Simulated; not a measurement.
Molecular dynamics of BH₄NO

Input:

```yaml
crystal:
  periodic: [false, false, false]
  atoms:
    - { symbol: B, position_ang: [0.096307, -0.194054, 0.153442] }
    - { symbol: "N", position_ang: [-0.02429, 0.041678, 1.521735] }
    - { symbol: H, position_ang: [-0.908796, 0.132079, 1.982228] }
    - { symbol: H, position_ang: [0.773997, 0.132967, 2.124423] }
    - { symbol: O, position_ang: [1.346535, -0.304632, -0.387919] }
    - { symbol: H, position_ang: [1.325239, -0.465415, -1.326024] }
    - { symbol: H, position_ang: [-0.897492, -0.294524, -0.517784] }
basis:
  gaussian: { orbitals: cc-pVDZ }
hamiltonian:
  xc: { name: BHLYP }
  dispersion: d4
md:
  timestep: 0.5
  n_steps: 100
  ensemble: nve
  temperature: 700.0
  initial_velocities: maxwell_boltzmann
  seed: 943980
```

Run as:

```bash
$ dft run input.yaml --threads 1 --pin off --max-ram 2048MiB --backend cpu --events-out ev --progress --plain --runs-dir out
```

It starts from a relaxed structure.

Output, in part (step lines, the closing report, with atoms numbered from 0):

```
md step     0: t =     0.00 fs  T =   700.0 K  F+E_penalty+E_count = -4279.03884262 eV  E_kin = 0.452410 eV  conserved = -4278.58643262 eV  (22 SCF iters)
[... lines left out ...]
Total energy: -4278.91484389 eV, -157.2472201604 hartree
Atom 0 at     0.100098    -0.198222     0.160311 Å, force     0.798179     0.171049     0.142953 eV/Å
Atom 1 at    -0.037696     0.079344     1.535040 Å, force    -0.783965    -0.801508     1.153994 eV/Å
Atom 2 at    -0.953515    -0.093693     1.997936 Å, force     1.257292     0.421802    -0.847149 eV/Å
Atom 3 at     0.713599    -0.050320     2.220119 Å, force    -0.374670     0.236375    -0.806379 eV/Å
Atom 4 at     1.367122    -0.303369    -0.412750 Å, force    -1.247664    -0.025007     0.602016 eV/Å
Atom 5 at     1.259449    -0.559694    -1.322338 Å, force     0.205879     0.055276    -0.218531 eV/Å
Atom 6 at    -0.907709    -0.289929    -0.497303 Å, force     0.144948    -0.057987    -0.026903 eV/Å
Dipole moment:    -0.159969    -0.167621     0.079599 e Å
```

The steps, from the saved trajectory:

```
time (fs)  T (K)  potential energy less start (eV)  conserved less start (meV/atom)
        0    700                             0.000                             0.00
      1.5    524                             0.115                             0.26
        3    285                             0.271                             0.43
      4.5    222                             0.311                             0.28
        6    192                             0.331                             0.37
      7.5    318                             0.250                             0.39
        9    551                             0.096                             0.02
     10.5    479                             0.145                             0.26
       12    345                             0.232                             0.39
     13.5    319                             0.248                             0.19
       15    192                             0.331                             0.30
     16.5    148                             0.360                             0.51
       18    370                             0.214                             0.08
     19.5    395                             0.198                             0.22
       21    325                             0.245                             0.38
     22.5    360                             0.221                             0.18
       24    270                             0.279                             0.15
     25.5    127                             0.375                             0.58
       27    335                             0.236                             0.12
     28.5    441                             0.168                             0.17
       30    416                             0.186                             0.36
     31.5    481                             0.143                             0.19
       33    426                             0.178                             0.11
     34.5    228                             0.309                             0.55
       36    331                             0.240                             0.25
     37.5    449                             0.163                             0.18
       39    450                             0.164                             0.36
     40.5    535                             0.108                             0.24
       42    538                             0.105                             0.03
     43.5    269                             0.282                             0.42
       45    155                             0.355                             0.37
     46.5    200                             0.325                             0.26
       48    255                             0.290                             0.40
     49.5    442                             0.168                             0.25
```

The run went to its last step. The conserved energy stayed within 0.58 meV per atom of its start (net change 0.15 meV per atom), so the integration is sound. A run of 0.05 ps of so small a system gives no equilibrium averages.

The same pairs are bonded in the first frame and the last. Pairs count as bonded within 1.25 times the sum of covalent radii (0.12 Å more for H–H).

Last frame:

```xyz
7
Properties=species:S:1:pos:R:3
B 0.100 -0.198 0.160
N -0.038 0.079 1.535
H -0.954 -0.094 1.998
H 0.714 -0.050 2.220
O 1.367 -0.303 -0.413
H 1.259 -0.560 -1.322
H -0.908 -0.290 -0.497
```

Time of the run: 110 s on 1 thread of Intel(R) Xeon(R) Platinum 8488C (Sapphire Rapids), on a shared host, peak memory 0.12 GiB.
